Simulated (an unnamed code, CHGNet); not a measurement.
# Volume per atom of tetradymite Sb2Te3 at several levels of theory

No measured value is listed here.

| level (code) | value (Å³/atom) |
|---|---|
| CHGNet-r²SCAN | 35.88 |
| LDA (unnamed code) | 30.72 |
| PBE (unnamed code) | 34.16 |
| RPBE (unnamed code) | 43.07 |
| PBEsol-D3(BJ) (unnamed code) | 29.87 |
| r²SCAN-D4 (unnamed code) | 33.06 |
| r²SCAN+rVV10 (unnamed code) | 32.80 |
| PBE0-D4 (unnamed code) | 31.08 |

CHGNet-r²SCAN: the structure is the same, but the cell is longer along the stacking axis (c = 33.9 Å) than under PBE (31.4 Å), with the layers further apart. LDA: LDA has no dispersion term either, though it tends to give short spacings of layers, chains or molecules. PBE, RPBE: for a layered or molecular solid the relaxed cell lies over 5 % above the published volume, where the minimum can be shallow. PBE, RPBE: the cell comes from a level without a dispersion term, which matters for the spacing of layers, chains or molecules. Cutoffs and k meshes differ between the levels. The unnamed code's density-functional and Hartree–Fock values are scalar-relativistic unless marked +SOC, with PAW data made under PBE.

Machine-learned potentials (CHGNet-r²SCAN) are trained on DFT data: a solid inside that data is no test of them.

The unnamed code is a program for electronic structure.
